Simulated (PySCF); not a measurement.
# One shape, several levels: C2H2O (oxirene)

Aim: a comparison of 5 runs (HF/3-21G, B3LYP/6-31G*, PBE0/def2-SVP, CCSD(T)/cc-pVTZ) of C2H2O (oxirene). Input form: a Python script.

The calculation is run with PySCF 2.14.0.

## (1) The structure to begin with

C2H2O has 5 atoms, charge 0, and is taken as a singlet. As SMILES, `C1=CO1`. The shape is that of a PBE0-D4/def2-TZVP optimisation.

Bond lengths: C1–C2 1.260 Å, C1–O3 1.481 Å, C2–O3 1.480 Å, C1–H4 1.071 Å, C2–H5 1.071 Å. Angles: C1–C2–O3 64.8°, C2–C1–O3 64.8°, C1–O3–C2 50.4°, C1–C2–H5 162.0°, O3–C2–H5 133.2°, C2–C1–H4 162.0°, O3–C1–H4 133.2°.

## (2) Energy and gradient at HF/3-21G (run 1)

File run.py:

```python
from pyscf import gto, scf

system = gto.M(
    atom='''
C     -1.040899    -0.340113    -0.532317
C      0.870200     0.782063     0.336863
O      0.758120    -1.962443     0.867403
H     -2.795207    -0.708742    -1.473476
H      2.207824     2.229197     0.801508
''',
    verbose=3,
    max_memory=1860,
    basis='3-21g',
    unit='bohr',
)

calc0 = scf.RHF(system)
calc0.conv_tol = 1e-10
calc0.kernel()
if not calc0.converged:
    calc0 = calc0.newton().run(calc0.mo_coeff, calc0.mo_occ)

energy = calc0.e_tot
print('E(%s) = %.9f' % ('HF', energy))
grad = calc0.nuc_grad_method().kernel()
dip = calc0.dip_moment()
pop, q = calc0.mulliken_pop()
```

Command:

```bash
$ OMP_NUM_THREADS=1 python run.py
```

Output:

```text
converged SCF energy = -150.723433860995
E(HF) = -150.723433861
--------------- RHF gradients ---------------
         x                y                z
0 C     0.0200757310    -0.0236818438     0.0168172372
1 C     0.0022605564    -0.0341740236     0.0087415221
2 O    -0.0206163398     0.0534030883    -0.0235964730
3 H    -0.0114314982    -0.0039816004    -0.0057844183
4 H     0.0097115505     0.0084343795     0.0038221319
----------------------------------------------
Dipole moment(X, Y, Z, Debye): -0.98046,  2.53854, -1.12182
 ** Mulliken pop  **
pop of  0 C 1s            1.98691
pop of  0 C 2s            0.42038
pop of  0 C 3s            0.81250
pop of  0 C 2px           0.58831
pop of  0 C 2py           0.49808
pop of  0 C 2pz           0.48258
pop of  0 C 3px           0.43152
pop of  0 C 3py           0.32005
pop of  0 C 3pz           0.49683
pop of  1 C 1s            1.98691
pop of  1 C 2s            0.42039
pop of  1 C 3s            0.81250
pop of  1 C 2px           0.59563
pop of  1 C 2py           0.48699
pop of  1 C 2pz           0.48636
pop of  1 C 3px           0.40625
pop of  1 C 3py           0.35832
pop of  1 C 3pz           0.48364
pop of  2 O 1s            1.98704
pop of  2 O 2s            0.43476
pop of  2 O 3s            1.58537
pop of  2 O 2px           0.66178
pop of  2 O 2py           0.51953
pop of  2 O 2pz           0.82052
pop of  2 O 3px           0.82642
pop of  2 O 3py           0.74063
pop of  2 O 3pz           0.97129
pop of  3 H 1s            0.45725
pop of  3 H 2s            0.23200
pop of  4 H 1s            0.45725
pop of  4 H 2s            0.23202
 ** Mulliken atomic charges  **
charge of    0C =     -0.03715
charge of    1C =     -0.03698
charge of    2O =     -0.54734
charge of    3H =      0.31075
charge of    4H =      0.31073
```

Wall time 1.4 s (1 thread of Arm Neoverse N1, shared host); peak memory 0.12 GiB.

## (3) Energy and gradient at B3LYP/6-31G(d) (spherical functions) (run 2)

File input.py:

```python
import pyscf.grad
from pyscf import gto, dft

system = gto.Mole()
system.atom = [
    ('C', (-0.550820, -0.179980, -0.281690)),
    ('C', (0.460490, 0.413850, 0.178260)),
    ('O', (0.401180, -1.038480, 0.459010)),
    ('H', (-1.479160, -0.375050, -0.779730)),
    ('H', (1.168330, 1.179640, 0.424140)),
]
system.basis = '6-31g*'
system.verbose = 3
system.max_memory = 1860
system.spin = 0
system.build()

calc0 = dft.RKS(system)
calc0.xc = 'b3lyp'
calc0.grids.level = 5
calc0.conv_tol = 1e-10
calc0.kernel()
if not calc0.converged:
    calc0 = calc0.newton().run(calc0.mo_coeff, calc0.mo_occ)

energy = calc0.e_tot
print('E = %.10f Eh' % energy)
grad = calc0.Gradients().kernel()
dip = calc0.dip_moment()
pop, q = calc0.mulliken_pop()
```

Command:

```bash
$ OMP_NUM_THREADS=1 python input.py
```

Output:

```text
converged SCF energy = -152.462126445172
E = -152.4621264452 Eh
--------------- RKS gradients ---------------
         x                y                z
0 C     0.0141156246    -0.0009919759     0.0084296758
1 C    -0.0082718632    -0.0141344450    -0.0017457124
2 O    -0.0063388492     0.0164073862    -0.0072516970
3 H     0.0017936357     0.0002684061     0.0009884551
4 H    -0.0012989030    -0.0015484467    -0.0004204589
----------------------------------------------
Dipole moment(X, Y, Z, Debye): -0.82292,  2.13057, -0.94156
 ** Mulliken pop  **
pop of  0 C 1s            1.99620
pop of  0 C 2s            0.69922
pop of  0 C 3s            0.51852
pop of  0 C 2px           0.72850
pop of  0 C 2py           0.64358
pop of  0 C 2pz           0.63501
pop of  0 C 3px           0.15879
pop of  0 C 3py           0.21372
pop of  0 C 3pz           0.29552
pop of  0 C 3dxy          0.01331
pop of  0 C 3dyz          0.00949
pop of  0 C 3dz^2         0.00637
pop of  0 C 3dxz          0.01211
pop of  0 C 3dx2-y2       0.01391
pop of  1 C 1s            1.99620
pop of  1 C 2s            0.69922
pop of  1 C 3s            0.51850
pop of  1 C 2px           0.74392
pop of  1 C 2py           0.62019
pop of  1 C 2pz           0.64299
pop of  1 C 3px           0.21781
pop of  1 C 3py           0.12398
pop of  1 C 3pz           0.32616
pop of  1 C 3dxy          0.01713
pop of  1 C 3dyz          0.01061
pop of  1 C 3dz^2         0.00797
pop of  1 C 3dxz          0.00448
pop of  1 C 3dx2-y2       0.01500
pop of  2 O 1s            1.99747
pop of  2 O 2s            0.93774
pop of  2 O 3s            1.02586
pop of  2 O 2px           0.92676
pop of  2 O 2py           0.77154
pop of  2 O 2pz           1.10024
pop of  2 O 3px           0.56962
pop of  2 O 3py           0.45128
pop of  2 O 3pz           0.67498
pop of  2 O 3dxy          0.00749
pop of  2 O 3dyz          0.00622
pop of  2 O 3dz^2         0.00390
pop of  2 O 3dxz          0.00341
pop of  2 O 3dx2-y2       0.00858
pop of  3 H 1s            0.51689
pop of  3 H 2s            0.29635
pop of  4 H 1s            0.51690
pop of  4 H 2s            0.29635
 ** Mulliken atomic charges  **
charge of    0C =      0.05575
charge of    1C =      0.05582
charge of    2O =     -0.48509
charge of    3H =      0.18676
charge of    4H =      0.18675
```

Wall time 12 s (1 thread of Arm Neoverse N1, shared host); peak memory 0.49 GiB.

Runs 3 to 4 aren't shown in full; the table further down has their settings and results.

## (4) A single-point energy at CCSD(T)/cc-pVTZ (run 5)

File run.py:

```python
from pyscf import gto, cc

mol = gto.Mole()
mol.atom = '''
C   -0.550820  -0.179980  -0.281690
C    0.460490   0.413850   0.178260
O    0.401180  -1.038480   0.459010
H   -1.479160  -0.375050  -0.779730
H    1.168330   1.179640   0.424140
'''
mol.basis = 'cc-pvtz'
mol.charge = 0
mol.max_memory = 1860
mol.verbose = 4
mol.build()

mf = mol.RHF()
mf.conv_tol = 1e-10
mf.kernel()
if not mf.converged:
    mf = mf.newton().run(mf.mo_coeff, mf.mo_occ)

mycc = cc.CCSD(mf, frozen=3)
mycc.kernel()
e_t = mycc.ccsd_t()
energy = mycc.e_tot + e_t
print('E(%s) = %.9f' % ('CCSD(T)', energy))
dip = mf.dip_moment()
pop, q = mf.mulliken_pop()
```

Command:

```bash
$ OMP_NUM_THREADS=1 python run.py
```

Output:

```text
PySCF version 2.14.0

[INPUT] num. atoms = 5
[INPUT] num. electrons = 22
[INPUT] charge = 0
[INPUT] spin (= nelec alpha-beta = 2S) = 0
[INPUT] symmetry False subgroup None
[INPUT] Mole.unit = angstrom
[INPUT] Symbol           X                Y                Z      unit          X                Y                Z       unit  Magmom
[INPUT]  1 C     -0.550820000000  -0.179980000000  -0.281690000000 AA   -1.040898943933  -0.340112907899  -0.532316952029 Bohr   0.0
[INPUT]  2 C      0.460490000000   0.413850000000   0.178260000000 AA    0.870199983101   0.782063156651   0.336862578965 Bohr   0.0
[INPUT]  3 O      0.401180000000  -1.038480000000   0.459010000000 AA    0.758120326653  -1.962442785838   0.867403188437 Bohr   0.0
[INPUT]  4 H     -1.479160000000  -0.375050000000  -0.779730000000 AA   -2.795207294412  -0.708741783018  -1.473476151107 Bohr   0.0
[INPUT]  5 H      1.168330000000   1.179640000000   0.424140000000 AA    2.207823723113   2.229196525582   0.801508438473 Bohr   0.0

[... 48 lines left out ...]
converged SCF energy = -151.644113307616
[... 12 lines left out ...]
Init t2, MP2 energy = -152.194780762822  E_corr(MP2) -0.55066745520545
[... 13 lines left out ...]
CCSD converged
[... 3 lines left out ...]
Dipole moment(X, Y, Z, Debye): -0.87562,  2.26701, -1.00185
[... 85 lines left out ...]
pop of  2 O 4f-2          0.00034
pop of  2 O 4f-1          0.00036
pop of  2 O 4f+0          0.00030
pop of  2 O 4f+1          0.00010
pop of  2 O 4f+2          0.00030
pop of  2 O 4f+3          0.00030
pop of  3 H 1s            0.25559
pop of  3 H 2s            0.45763
pop of  3 H 3s            0.07022
pop of  3 H 2px           0.00660
pop of  3 H 2py           0.00069
pop of  3 H 2pz           0.00248
pop of  3 H 3px           0.00594
pop of  3 H 3py           0.00493
pop of  3 H 3pz           0.00918
pop of  3 H 3dxy          0.00007
pop of  3 H 3dyz          0.00005
pop of  3 H 3dz^2         0.00006
pop of  3 H 3dxz          0.00062
pop of  3 H 3dx2-y2       0.00051
pop of  4 H 1s            0.25559
pop of  4 H 2s            0.45764
pop of  4 H 3s            0.07022
pop of  4 H 2px           0.00397
pop of  4 H 2py           0.00470
pop of  4 H 2pz           0.00110
pop of  4 H 3px           0.00341
pop of  4 H 3py           0.00876
pop of  4 H 3pz           0.00786
pop of  4 H 3dxy          0.00070
pop of  4 H 3dyz          0.00010
pop of  4 H 3dz^2         0.00026
pop of  4 H 3dxz          0.00008
pop of  4 H 3dx2-y2       0.00018
 ** Mulliken atomic charges  **
charge of    0C =      0.00589
charge of    1C =      0.00596
charge of    2O =     -0.38270
charge of    3H =      0.18543
charge of    4H =      0.18542
```

Run time: 1.8 min. Hardware: 1 thread of Arm Neoverse N1, shared host; peak memory 1.7 GiB.

## (5) The series

```
run                               level  integration grid  Cartesian functions  energy (Eh)  dipole moment (D) of the reference  HOMO energy (eV)  LUMO energy (eV)  wall time
  1                            HF/3-21G                 –                   no  -150.723434                                2.94             -9.16              4.26      1.4 s
  2  B3LYP/6-31G* (spherical functions)                 5                   no  -152.462126                                2.47             -5.04             -0.04       12 s
  3  B3LYP/6-31G* (Cartesian functions)                 5                  yes  -152.465501                                2.46             -5.06             -0.05       12 s
  4                       PBE0/def2-SVP                 5                   no  -152.177614                                2.47             -5.57             -0.18       12 s
  5                     CCSD(T)/cc-pVTZ                 –                   no  -152.231580                                2.63             -9.15              3.68    1.8 min
```

## (6) Summary of results

| quantity | value |
| --- | --- |
| run 5: total energy | -152.23158 Eh |
| run 5: dipole moment (Hartree–Fock density) | 2.63 D |
| run 5: HOMO energy (Hartree–Fock orbitals) | -9.15 eV |
| run 5: LUMO energy (Hartree–Fock orbitals) | 3.68 eV |
| run 5: HOMO–LUMO gap (Hartree–Fock orbitals) | 12.84 eV |
| run 5: correlation energy (3 core orbitals frozen) | -587.5 mEh |
| run 5: (T) correction | -27.40 mEh |
| run 5: T1 diagnostic | 0.013 |

Over runs 1, 2, 3, 4 the dipole moment (its size) runs from 2.46 D (B3LYP/6-31G*) to 2.94 D (HF/3-21G). The two ends differ in method and basis. Over runs 1, 2, 3, 4 the HOMO–LUMO gap runs from 4.99 eV (B3LYP/6-31G*) to 13.43 eV (HF/3-21G). Totals of different functionals can't be ranked against each other. All runs together took 2.4 min, the longest 1.8 min.
